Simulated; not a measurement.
Pulling on the Cl1–H2 bond in HCl (multiplicity 1 held). Energies count from the point at 1.282 Å.


Restricted levels (R-, RO-) in cc, def2 and unpolarised 6-31G sets keep to the state of the molecule at rest. Active spaces are followed from rest. Full CI gives the lowest state of the spin. Levels need not reach the same state.

Correlated levels freeze the cores.

The values were computed with Gaussian orbitals.

Energies in eV.

| R (Å) | R-CCSDT/6-31G | R-CCSDT(Q)/6-31G | FIC-MRCISD on CASSCF(8,5)/6-31G | FCI/6-31G |
|---|---|---|---|---|
| 1.026 | 2.15 | 2.16 | 2.15 | 2.16 |
| 1.154 | 0.51 | 0.51 | 0.51 | 0.51 |
| 1.282 | 0.00 | 0.00 | 0.00 | 0.00 |
| 1.410 | 0.05 | 0.05 | 0.05 | 0.05 |
| 1.538 | 0.35 | 0.35 | 0.35 | 0.35 |
| 1.731 | 0.98 | 0.98 | 0.98 | 0.98 |
| 1.923 | 1.61 | 1.60 | 1.61 | 1.60 |
| 2.244 | 2.45 | 2.44 | 2.44 | 2.44 |
| 2.564 | 2.95 | 2.95 | 2.94 | 2.95 |
| 2.949 | 3.23 | 3.22 | 3.21 | 3.22 |
| 3.461 | 3.33 | 3.33 | 3.32 | 3.33 |
| 4.102 | 3.35 | 3.36 | 3.34 | 3.35 |
| 5.128 | 3.36 | 3.37 | 3.34 | 3.35 |

Doubts at one or more of the structures used: a restricted determinant that unrestricted orbitals would lower (R-CCSDT/6-31G, R-CCSDT(Q)/6-31G); other coupled-cluster roots lie near (R-CCSDT/6-31G, R-CCSDT(Q)/6-31G); T1 above 0.05 (R-CCSDT/6-31G, R-CCSDT(Q)/6-31G).
